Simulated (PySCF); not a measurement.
Gas-phase reaction: 2 CH₂CHF + H₂ ⇌ 2 F + C₄H₈ (1-butene)

Energies from PySCF, thermal terms from the rigid-rotor harmonic-oscillator model, ideal gas at 1 bar. † marks an energy on the PBE0/def2-TZVP geometry and frequencies; other levels use their own. MP2 freezes the core. Open shells (unrestricted): F (multiplicity 2); the rest are closed-shell singlets. Spin-orbit splitting is ignored; it lowers the true energy and changes the entropy of F. MP2 isn't extrapolated to the basis-set limit.

PBE0/def2-TZVP gives ΔH°(298 K) = 427 kJ.

Q: What do MP2/def2-SVP†, ωB97M-V/def2-TZVP†, HF/def2-TZVP† give?

A: MP2/def2-SVP†: 413 kJ; ωB97M-V/def2-TZVP†: 445 kJ; HF/def2-TZVP†: 201 kJ. For scale, ΔH°(298 K) is 427 kJ at this level, 445 kJ at ωB97M-V/def2-TZVP†, and runs from 173 to 592 kJ over the 19 levels computed († marks an energy on the PBE0/def2-TZVP geometry).
